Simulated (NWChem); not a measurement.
Basis-set convergence for trifluoromethane (CHF3)

SMILES: FC(F)F
```xyz
5

F     -0.6343    -0.0781     1.0845
C      0.0263     0.3339     0.0000
F     -0.6343    -0.0781    -1.0845
F      1.2384    -0.2257     0.0000
H      0.1130     1.4341     0.0000
```
Charge 0, spin multiplicity 1.

The numbers come from NWChem runs, not from measurements. Structure: optimised with B3LYP/def2-SVP, a minimum by its harmonic frequencies.

Quantity: first vertical ionisation energy at the level G0W0@PBE.

```csv
basis,functions,first vertical ionisation energy (eV)
def2-SVP,61,[?]
def2-SVPD,97,[?]
def2-TZVPD,166,[?]
def2-QZVP,258,14.23
```

Complete the blanks.


- def2-SVP, first vertical ionisation energy (eV): 13.56
- def2-SVPD, first vertical ionisation energy (eV): 13.75
- def2-TZVPD, first vertical ionisation energy (eV): 13.97
